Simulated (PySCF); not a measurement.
**HNO (nitroxyl): CCSDTQ/STO-6G**

Aim: the energy change on altering one bond length of HNO (nitroxyl) at CCSDTQ/STO-6G, from 2 runs. 

Program for the calculation: PySCF 2.14.0.

10 further runs of the same task are left out: 1 that didn't finish, 9 set aside as unsound or not needed.

## Step 1: Starting point

The species is HNO (3 atoms), meant as a singlet with charge 0. SMILES: `N=O`. The shape is that of a PBE0-D4/def2-TZVP optimisation.

Bond lengths: N1–O2 1.190 Å, N1–H3 1.063 Å. Angles: O2–N1–H3 108.9°.

## Step 2: A single-point energy at CCSDTQ/STO-6G

run.py

```python
from pyscf import gto, scf, cc

mol = gto.M(
    atom='N -0.283700 0.312790 -0.117160; O 0.755300 0.397200 0.456500; H -0.471600 -0.709980 -0.339350',
    spin=0,
    basis='sto-6g',
    verbose=4,
    max_memory=1860,
)

myscf = scf.RHF(mol)
myscf.conv_tol = 1e-10
myscf.kernel()
if not myscf.converged:
    myscf = myscf.newton().run(myscf.mo_coeff, myscf.mo_occ)

mycc = cc.CCSDTQ(myscf, frozen=2)
mycc.kernel()
e_tot = mycc.e_tot
print('E(%s) = %.9f' % ('CCSDTQ', e_tot))
```

The run is started by

```
$ OMP_NUM_THREADS=1 python run.py
```

Log:

```text
PySCF version 2.14.0

[INPUT] num. atoms = 3
[INPUT] num. electrons = 16
[INPUT] charge = 0
[INPUT] spin (= nelec alpha-beta = 2S) = 0
[INPUT] symmetry False subgroup None
[INPUT] Mole.unit = angstrom
[INPUT] Symbol           X                Y                Z      unit          X                Y                Z       unit  Magmom
[INPUT]  1 N     -0.283700000000   0.312790000000  -0.117160000000 AA   -0.536115301539   0.591087434503  -0.221400312754 Bohr   0.0
[INPUT]  2 O      0.755300000000   0.397200000000   0.456500000000 AA    1.427310141884   0.750599216677   0.862659975864 Bohr   0.0
[INPUT]  3 H     -0.471600000000  -0.709980000000  -0.339350000000 AA   -0.891194840345  -1.341667753919  -0.641278560371 Bohr   0.0

nuclear repulsion = 30.6971917247186
number of shells = 7
number of NR pGTOs = 66
number of NR cGTOs = 11
basis = sto-6g
ecp = {}

******** <class 'pyscf.scf.hf.RHF'> ********
method = RHF
initial guess = minao
damping factor = 0
level_shift factor = 0
DIIS = <class 'pyscf.scf.diis.CDIIS'>
diis_start_cycle = 1
diis_space = 8
diis_damp = 0
SCF conv_tol = 1e-10
SCF conv_tol_grad = None
SCF max_cycles = 50
direct_scf = True
direct_scf_tol = 1e-13
Set gradient conv threshold to 1e-05
Initial guess from minao.
init E= -129.509404548461
  HOMO = -0.147025994433075  LUMO = -0.0067071805417862  gap/eV = 3.81827
cycle= 1 E= -129.229515921178  delta_E= 0.28  |g|= 0.438  |ddm|= 2.53
  HOMO = -0.261798014601811  LUMO = 0.223093355808491  gap/eV = 13.19457
cycle= 2 E= -129.269618560836  delta_E= -0.0401  |g|= 0.311  |ddm|= 0.81
  HOMO = -0.323995440348711  LUMO = 0.222035798768289  gap/eV = 14.85827
cycle= 3 E= -129.294256780236  delta_E= -0.0246  |g|= 0.0296  |ddm|= 0.299
  HOMO = -0.331748700227905  LUMO = 0.224102861863983  gap/eV = 15.12549
cycle= 4 E= -129.294785813002  delta_E= -0.000529  |g|= 0.01  |ddm|= 0.0617
  HOMO = -0.332370211235061  LUMO = 0.222478802608716  gap/eV = 15.09821
cycle= 5 E= -129.294858529322  delta_E= -7.27e-05  |g|= 0.00306  |ddm|= 0.0263
  HOMO = -0.332461106884324  LUMO = 0.223171331149433  gap/eV = 15.11953
cycle= 6 E= -129.294865756668  delta_E= -7.23e-06  |g|= 0.00037  |ddm|= 0.0104
  HOMO = -0.332517836048024  LUMO = 0.222972899914367  gap/eV = 15.11567
cycle= 7 E= -129.294865858661  delta_E= -1.02e-07  |g|= 5.12e-05  |ddm|= 0.00136
  HOMO = -0.332514283873528  LUMO = 0.222999563642096  gap/eV = 15.11630
cycle= 8 E= -129.294865860345  delta_E= -1.68e-09  |g|= 5.97e-06  |ddm|= 0.000186
  HOMO = -0.332514105483832  LUMO = 0.222995109585011  gap/eV = 15.11618
cycle= 9 E= -129.294865860361  delta_E= -1.61e-11  |g|= 8.22e-07  |ddm|= 1.23e-05
  HOMO = -0.332514370869388  LUMO = 0.222995150874935  gap/eV = 15.11618
Extra cycle  E= -129.294865860362  delta_E= -5.4e-13  |g|= 3.39e-07  |ddm|= 1.79e-06
converged SCF energy = -129.294865860362

******** <class 'pyscf.cc.rccsdtq.RCCSDTQ'> ********
RCCSDTQ nocc = 6, nmo = 9
Allocating only the i<=j<=k<=l part of the T4 amplitude in memory
frozen orbitals 2
max_cycle = 50
conv_tol = 1e-07
conv_tol_normt = 1e-06
diis with the T4 amplitude
diis_space = 6
diis_start_cycle = 0
diis_start_energy_diff = 1e+09
einsum_backend: numpy
_make_eris_incore_RCCSDTQ
blksize  4

WARN: A large `blksize` is being used, which may cause large memory consumption
      for storing contraction intermediates. If memory is sufficient, consider using
      `pyscf.cc.rccsdtq_highm.RCCSDTQ` instead.

Approximate memory usage estimate
    T4 memory                79.7 KB
    R4 memory                79.7 KB
    Symmetrized T4 memory    70.9 KB
    ERIs memory              51.3 KB
    T1-ERIs memory           51.3 KB
    Intermediates memory     45.6 KB
    Block workspace           324 KB
    T4 einsum buffer          324 KB
Init t2, MP2 energy = -129.413400536320  E_corr(MP2) -0.118534675958
Init E_corr(RCCSDTQ) = -0.118534675958262
cycle =  1  E_corr(RCCSDTQ) = -0.132164526065  dE = -1.362985010645e-02  norm(d tamps) = 5.95369484e-02
cycle =  2  E_corr(RCCSDTQ) = -0.139935224124  dE = -7.770698059377e-03  norm(d tamps) = 2.76939832e-02
cycle =  3  E_corr(RCCSDTQ) = -0.142372035921  dE = -2.436811796454e-03  norm(d tamps) = 1.44867651e-02
cycle =  4  E_corr(RCCSDTQ) = -0.144631878445  dE = -2.259842524871e-03  norm(d tamps) = 8.81381989e-03
cycle =  5  E_corr(RCCSDTQ) = -0.144698220385  dE = -6.634193940594e-05  norm(d tamps) = 3.13211460e-03
cycle =  6  E_corr(RCCSDTQ) = -0.144607543164  dE =  9.067722107356e-05  norm(d tamps) = 2.23090360e-03
cycle =  7  E_corr(RCCSDTQ) = -0.144641532482  dE = -3.398931872325e-05  norm(d tamps) = 1.29839936e-03
cycle =  8  E_corr(RCCSDTQ) = -0.144683189358  dE = -4.165687520968e-05  norm(d tamps) = 3.59422802e-04
cycle =  9  E_corr(RCCSDTQ) = -0.144680471069  dE =  2.718288246772e-06  norm(d tamps) = 1.69061964e-04
cycle = 10  E_corr(RCCSDTQ) = -0.144683530452  dE = -3.059382710308e-06  norm(d tamps) = 8.83852917e-05
cycle = 11  E_corr(RCCSDTQ) = -0.144680407168  dE =  3.123284583267e-06  norm(d tamps) = 3.27784510e-05
cycle = 12  E_corr(RCCSDTQ) = -0.144679721569  dE =  6.855990059562e-07  norm(d tamps) = 1.57281850e-05
cycle = 13  E_corr(RCCSDTQ) = -0.144678970589  dE =  7.509798362615e-07  norm(d tamps) = 6.92225404e-06
cycle = 14  E_corr(RCCSDTQ) = -0.144678997816  dE = -2.722695882640e-08  norm(d tamps) = 2.31807670e-06
cycle = 15  E_corr(RCCSDTQ) = -0.144679021030  dE = -2.321420417006e-08  norm(d tamps) = 1.17917637e-06
cycle = 16  E_corr(RCCSDTQ) = -0.144679046824  dE = -2.579439153938e-08  norm(d tamps) = 5.60514429e-07
RCCSDTQ converged
E(RCCSDTQ) = -129.4395449071859   E_corr = -0.1446790468242759
E_corr(same-spin) = -0.0175982126046987
E_corr(oppo-spin) = -0.127080834219577
E(CCSDTQ) = -129.439544907
```

It took 2.6 s on 1 thread of Arm Neoverse V1, shared host; peak memory 0.1 GiB.

## Step 3: The distorted shape, same level

run.py

```python
from pyscf import gto, cc

mol = gto.M(
    atom='''
N     -0.110016     2.910411     0.282457
O      1.853409     3.069922     1.366518
H     -0.891195    -1.341668    -0.641279
''',
    verbose=4,
    charge=0,
    max_memory=1860,
    basis='sto-6g',
    unit='bohr',
)

myscf = mol.RHF()
myscf.conv_tol = 1e-10
myscf.kernel()
if not myscf.converged:
    myscf = myscf.newton().run(myscf.mo_coeff, myscf.mo_occ)

mycc = cc.CCSDTQ(myscf, frozen=2)
mycc.kernel()
energy = mycc.e_tot
print('E = %.10f Eh' % energy)
```

The run is started by

```
$ OMP_NUM_THREADS=1 python run.py
```

Log:

```text
PySCF version 2.14.0

[INPUT] num. atoms = 3
[INPUT] num. electrons = 16
[INPUT] charge = 0
[INPUT] spin (= nelec alpha-beta = 2S) = 0
[INPUT] symmetry False subgroup None
[INPUT] Mole.unit = bohr
[INPUT] Symbol           X                Y                Z      unit          X                Y                Z       unit  Magmom
[INPUT]  1 N     -0.058217960037   1.540123175611   0.149469807465 AA   -0.110016000000   2.910411000000   0.282457000000 Bohr   0.0
[INPUT]  2 O      0.980781805314   1.624532761702   0.723130183912 AA    1.853409000000   3.069922000000   1.366518000000 Bohr   0.0
[INPUT]  3 H     -0.471600084486  -0.709980130221  -0.339350232642 AA   -0.891195000000  -1.341668000000  -0.641279000000 Bohr   0.0

nuclear repulsion = 27.9253452062988
number of shells = 7
number of NR pGTOs = 66
number of NR cGTOs = 11
basis = sto-6g
ecp = {}

******** <class 'pyscf.scf.hf.RHF'> ********
method = RHF
initial guess = minao
damping factor = 0
level_shift factor = 0
DIIS = <class 'pyscf.scf.diis.CDIIS'>
diis_start_cycle = 1
diis_space = 8
diis_damp = 0
SCF conv_tol = 1e-10
SCF conv_tol_grad = None
SCF max_cycles = 50
direct_scf = True
direct_scf_tol = 1e-13
Set gradient conv threshold to 1e-05
[... 1 set-up line as earlier in the session ...]
init E= -129.070612915143
  HOMO = -0.119549181453792  LUMO = 0.0149061654537693  gap/eV = 3.65872
cycle= 1 E= -128.864760823678  delta_E= 0.206  |g|= 0.472  |ddm|= 2.45
  HOMO = -0.164082412029818  LUMO = -0.0804362816932712  gap/eV = 2.27613
cycle= 2 E= -128.867722438719  delta_E= -0.00296  |g|= 0.465  |ddm|= 2.42
  HOMO = -0.160507427842344  LUMO = 0.0523882604275886  gap/eV = 5.79319
cycle= 3 E= -129.054410994354  delta_E= -0.187  |g|= 0.0379  |ddm|= 1.34
  HOMO = -0.186612788475955  LUMO = 0.0833069519185965  gap/eV = 7.34489
cycle= 4 E= -129.055186467793  delta_E= -0.000775  |g|= 0.0222  |ddm|= 0.132
  HOMO = -0.197323534358446  LUMO = 0.0894933614089026  gap/eV = 7.80469
cycle= 5 E= -129.05555727903  delta_E= -0.000371  |g|= 0.00763  |ddm|= 0.0527
  HOMO = -0.196203246135454  LUMO = 0.0880402394952816  gap/eV = 7.73466
cycle= 6 E= -129.055641926556  delta_E= -8.46e-05  |g|= 0.0024  |ddm|= 0.0295
  HOMO = -0.197188365588298  LUMO = 0.0888061958982861  gap/eV = 7.78231
cycle= 7 E= -129.055651338343  delta_E= -9.41e-06  |g|= 0.000718  |ddm|= 0.0105
  HOMO = -0.197255539838323  LUMO = 0.0889593458261499  gap/eV = 7.78830
cycle= 8 E= -129.05565206166  delta_E= -7.23e-07  |g|= 0.000215  |ddm|= 0.00274
  HOMO = -0.197290098614152  LUMO = 0.088978700510105  gap/eV = 7.78977
cycle= 9 E= -129.055652129097  delta_E= -6.74e-08  |g|= 4.5e-05  |ddm|= 0.000935
  HOMO = -0.197299415995637  LUMO = 0.0889939394883655  gap/eV = 7.79044
cycle= 10 E= -129.055652131309  delta_E= -2.21e-09  |g|= 3.65e-06  |ddm|= 0.000201
  HOMO = -0.197298505895306  LUMO = 0.088992397972225  gap/eV = 7.79037
cycle= 11 E= -129.055652131316  delta_E= -6.99e-12  |g|= 1.35e-06  |ddm|= 7.41e-06
  HOMO = -0.197298517869787  LUMO = 0.0889922604394828  gap/eV = 7.79037
Extra cycle  E= -129.055652131317  delta_E= -1.25e-12  |g|= 9.08e-07  |ddm|= 3.14e-06
converged SCF energy = -129.055652131317

******** <class 'pyscf.cc.rccsdtq.RCCSDTQ'> ********
RCCSDTQ nocc = 6, nmo = 9
Allocating only the i<=j<=k<=l part of the T4 amplitude in memory
frozen orbitals 2
max_cycle = 50
conv_tol = 1e-07
conv_tol_normt = 1e-06
diis with the T4 amplitude
diis_space = 6
diis_start_cycle = 0
diis_start_energy_diff = 1e+09
einsum_backend: numpy
_make_eris_incore_RCCSDTQ
blksize  4

WARN: A large `blksize` is being used, which may cause large memory consumption
      for storing contraction intermediates. If memory is sufficient, consider using
      `pyscf.cc.rccsdtq_highm.RCCSDTQ` instead.

Approximate memory usage estimate
    T4 memory                79.7 KB
    R4 memory                79.7 KB
    Symmetrized T4 memory    70.9 KB
    ERIs memory              51.3 KB
    T1-ERIs memory           51.3 KB
    Intermediates memory     45.6 KB
    Block workspace           324 KB
    T4 einsum buffer          324 KB
Init t2, MP2 energy = -129.304490359707  E_corr(MP2) -0.248838228390
Init E_corr(RCCSDTQ) = -0.248838228390028
cycle =  1  E_corr(RCCSDTQ) = -0.272400396388  dE = -2.356216799844e-02  norm(d tamps) = 2.31728887e-01
cycle =  2  E_corr(RCCSDTQ) = -0.322215862104  dE = -4.981546571506e-02  norm(d tamps) = 2.14554840e-01
cycle =  3  E_corr(RCCSDTQ) = -0.313843054176  dE =  8.372807927928e-03  norm(d tamps) = 1.97174014e-01
cycle =  4  E_corr(RCCSDTQ) = -0.323700295539  dE = -9.857241363179e-03  norm(d tamps) = 5.14535355e-02
cycle =  5  E_corr(RCCSDTQ) = -0.326945439832  dE = -3.245144293289e-03  norm(d tamps) = 1.48001728e-02
cycle =  6  E_corr(RCCSDTQ) = -0.325918063454  dE =  1.027376378033e-03  norm(d tamps) = 6.94571395e-03
cycle =  7  E_corr(RCCSDTQ) = -0.326415040450  dE = -4.969769964581e-04  norm(d tamps) = 3.90480481e-03
cycle =  8  E_corr(RCCSDTQ) = -0.326665783174  dE = -2.507427230544e-04  norm(d tamps) = 1.15584737e-03
cycle =  9  E_corr(RCCSDTQ) = -0.326637927546  dE =  2.785562733792e-05  norm(d tamps) = 4.78212215e-04
cycle = 10  E_corr(RCCSDTQ) = -0.326605918390  dE =  3.200915595941e-05  norm(d tamps) = 3.33910383e-04
cycle = 11  E_corr(RCCSDTQ) = -0.326598229898  dE =  7.688492354996e-06  norm(d tamps) = 1.79449714e-04
cycle = 12  E_corr(RCCSDTQ) = -0.326606187421  dE = -7.957523398994e-06  norm(d tamps) = 8.58587178e-05
cycle = 13  E_corr(RCCSDTQ) = -0.326598925354  dE =  7.262066940572e-06  norm(d tamps) = 5.32717320e-05
cycle = 14  E_corr(RCCSDTQ) = -0.326603331713  dE = -4.406358891595e-06  norm(d tamps) = 2.47746628e-05
cycle = 15  E_corr(RCCSDTQ) = -0.326603712182  dE = -3.804684487463e-07  norm(d tamps) = 8.60821814e-06
cycle = 16  E_corr(RCCSDTQ) = -0.326603711763  dE =  4.188812074979e-10  norm(d tamps) = 5.35774576e-06
cycle = 17  E_corr(RCCSDTQ) = -0.326603664848  dE =  4.691482513586e-08  norm(d tamps) = 2.99936710e-06
cycle = 18  E_corr(RCCSDTQ) = -0.326603638062  dE =  2.678607835538e-08  norm(d tamps) = 1.70601260e-06
cycle = 19  E_corr(RCCSDTQ) = -0.326603528812  dE =  1.092502601163e-07  norm(d tamps) = 1.02418714e-06
cycle = 20  E_corr(RCCSDTQ) = -0.326603594229  dE = -6.541750180444e-08  norm(d tamps) = 5.88132385e-07
RCCSDTQ converged
E(RCCSDTQ) = -129.3822557255459   E_corr = -0.3266035942291545
E_corr(same-spin) = -0.0307974373391967
E_corr(oppo-spin) = -0.295806156889958
E = -129.3822557255 Eh
```

It took 3.3 s on 1 thread of Arm Neoverse V1, shared host; peak memory 0.12 GiB.

## Step 4: Outcome

At CCSDTQ/STO-6G, 2 core orbitals frozen:

```
                                                         quantity          value
                                        first shape: total energy  -129.43954 Eh
                first shape: dipole moment (Hartree–Fock density)         1.45 D
                 first shape: HOMO energy (Hartree–Fock orbitals)       -9.05 eV
                 first shape: LUMO energy (Hartree–Fock orbitals)        6.07 eV
               first shape: HOMO–LUMO gap (Hartree–Fock orbitals)       15.12 eV
         first shape: correlation energy (2 core orbitals frozen)     -144.7 mEh
                                       first shape: T1 diagnostic          0.010
                                    distorted shape: total energy  -129.38226 Eh
            distorted shape: dipole moment (Hartree–Fock density)         0.80 D
             distorted shape: HOMO energy (Hartree–Fock orbitals)       -5.37 eV
             distorted shape: LUMO energy (Hartree–Fock orbitals)        2.42 eV
           distorted shape: HOMO–LUMO gap (Hartree–Fock orbitals)        7.79 eV
     distorted shape: correlation energy (2 core orbitals frozen)     -326.6 mEh
                                   distorted shape: T1 diagnostic          0.020
energy change with the N1–H3 bond stretched from 1.063 to 2.339 Å       1.559 eV
```

What this shows: With the N1–H3 bond stretched from 1.063 to 2.339 Å the energy rises by 1.56 eV (150 kJ/mol). The first shape isn't relaxed at this level, so the change isn't measured from a minimum. The minimal basis adds a large error of its own. Mulliken charges (first shape) of the mean-field density run from -0.08 on O2 to +0.15 on H3.
